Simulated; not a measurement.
Input for the program: R-BHLYP/def2-TZVPPD on CH6Si (SMILES C[SiH3]) with ghost functions. Files ending in .json are basis or fitting sets from the Basis Set Exchange.

Input:
```yaml
crystal:
  periodic: [false, false, false]
  atoms:
    - {symbol: C, position_ang: [0.75075208, -1.12211941, 3.23764206]}
    - {symbol: Si, position_ang: [-0.24961954, 0.43908871, 3.52048417]}
    - {symbol: H, position_ang: [1.71155339, -1.06620195, 3.75254409]}
    - {symbol: H, position_ang: [0.94455328, -1.27224041, 2.17437793]}
    - {symbol: H, position_ang: [0.21780961, -1.99817059, 3.61165887]}
    - {symbol: H, position_ang: [-0.51222285, 0.63482867, 4.96743741]}
    - {symbol: H, position_ang: [-1.55444208, 0.35870361, 2.81907479]}
    - {symbol: H, position_ang: [0.47766457, 1.62782090, 3.01324090]}
basis:
  gaussian:
    orbitals: def2-TZVPPD.json
    ghost_atoms:
      - {symbol: H, position_ang: [-0.61203198, 0.30408096, 0.13778172]}
      - {symbol: H, position_ang: [0.03070897, 0.26850090, -0.23557631]}
hamiltonian:
  xc: {name: BHLYP}
scf: {lower_state_search: off}
```

Output:

```
WARN dft: RAYON_NUM_THREADS=1 ignored (pool sized by the plan → 1); use --threads N
Functional definition: BHLYP
these checks for a lower state are left out or cut short: stability, starts, cluster_reference, orbital_swaps, neighbouring_geometries, increment
integrals: 0.10 GiB planned
1032 factors; their error is unknown
mean field: 1.04 GiB planned
mean field evaluation 1: about -9009.1938 eV, gradient 3.8e1 eV
mean field evaluation 2: about -9009.9150 eV, gradient 3.2e1 eV
mean field evaluation 4: about -9012.4889 eV, gradient 3.1e-1 eV
mean field evaluation 8: about -9012.5290 eV, gradient 3.7e-1 eV
mean field evaluation 16: about -9012.5291 eV, gradient 5.0e-6 eV
mean field -9012.52913272 eV, -331.2043367156 hartree, gradient 5.0e-6 eV, S^2 0.000000; 0 other end points of the search recorded, 0 dependent functions left out
reference -9012.52930098 eV, -331.2043428993 hartree; 13, 13 occupied and 208, 208 virtual orbitals, 1032 factors
Total energy: -9012.52930098 eV, -331.2043428993 hartree
Checks for a lower state left out: stability, starts, cluster_reference, orbital_swaps, neighbouring_geometries, increment
```

The run converged.

Cost: very roughly 4 core-seconds.
